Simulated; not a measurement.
A run for the program: R-CCSD(T)/cc-pVDZ on CH4 (SMILES C), a point of a bond scan (R = 1.089 Å).

Input:
```yaml
crystal:
  periodic: [false, false, false]
  atoms:
    - {symbol: C, position_ang: [0.00000000, 0.00000000, 0.00000000]}
    - {symbol: H, position_ang: [-0.71002263, -0.27341369, -0.77939259]}
    - {symbol: H, position_ang: [0.12630460, 1.08176828, 0.01282702]}
    - {symbol: H, position_ang: [-0.37572555, -0.33314761, 0.96653142]}
    - {symbol: H, position_ang: [0.95944358, -0.47520698, -0.19996584]}
basis:
  gaussian:
    orbitals: cc-pVDZ
    pivot_positions_ang: [[0.00000000, 0.00000000, 0.00000000], [-0.71002263, -0.27341369, -0.77939259], [0.12630460, 1.08176828, 0.01282702], [-0.37572555, -0.33314761, 0.96653142], [0.95944358, -0.47520698, -0.19996584]]
magnetization: {spin_polarized: false}
correlation: {method: ccsd_t, electrons: outside_noble_gas}
scf: {lower_state_search: off}
output: {orbitals: {seedname: ./end}}
```

The head of its log:

```
WARN dft: RAYON_NUM_THREADS=2 ignored (pool sized by the plan → 2); use --threads N
Functional definition: HF
these checks for a lower state are left out or cut short: stability, starts, cluster_reference, orbital_swaps, neighbouring_geometries, increment
integrals: 0.01 GiB planned
368 factors; integrals over basis functions are off by at most 1.0e-4 eV
mean field: 0.05 GiB planned
mean field evaluation 1: about -1092.9418 eV, gradient 1.9e1 eV
mean field evaluation 2: about -1092.9411 eV, gradient 1.9e1 eV
mean field evaluation 4: about -1093.8543 eV, gradient 1.4e0 eV
mean field evaluation 8: about -1093.8625 eV, gradient 7.9e-7 eV
mean field -1093.86248408 eV, -40.1987048435 hartree, gradient 9.0e-7 eV, S^2 0.000000; 0 other end points of the search recorded, 0 dependent functions left out
1 core orbitals not correlated
reference -1093.86248408 eV, -40.1987048435 hartree; 4, 4 occupied and 29, 29 virtual orbitals, 368 factors
```

**Question.** What total energy does the run end on?

**Answer.** -40.3871 hartree (reference determinant -40.1987, T1 diagnostic 0.005).
